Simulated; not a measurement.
## Voigt–Reuss–Hill shear modulus of zinc-blende AlSb at several levels of theory

No measured value is used here.

| level (code) | value (GPa) | cell (Å³/atom) |
|---|---|---|
| LDA | 30.2 | 28.47 |
| PBE | 29.0 | 30.15 |
| PBEsol | 29.0 | 29.18 |
| RPBE | 28.8 | 30.91 |
| PBE-D3(BJ) | … | 29.06 |
| r²SCAN | 32.5 | 29.46 |
| B3LYP (VWN-RPA form) | … | 30.36 |
| Hartree–Fock | 41.9 | 30.44 |

Task: Complete the blanks.

Result: 
- PBE-D3(BJ), value (GPa): 29.4
- B3LYP (VWN-RPA form), value (GPa): 33.4

PBE-D3(BJ): the dispersion coefficients are held fixed in the derivatives. Each level is taken at its own relaxed cell. Cutoffs and k meshes differ between the levels. The program's density-functional and Hartree–Fock values are scalar-relativistic unless marked +SOC, with PAW data made under PBE.
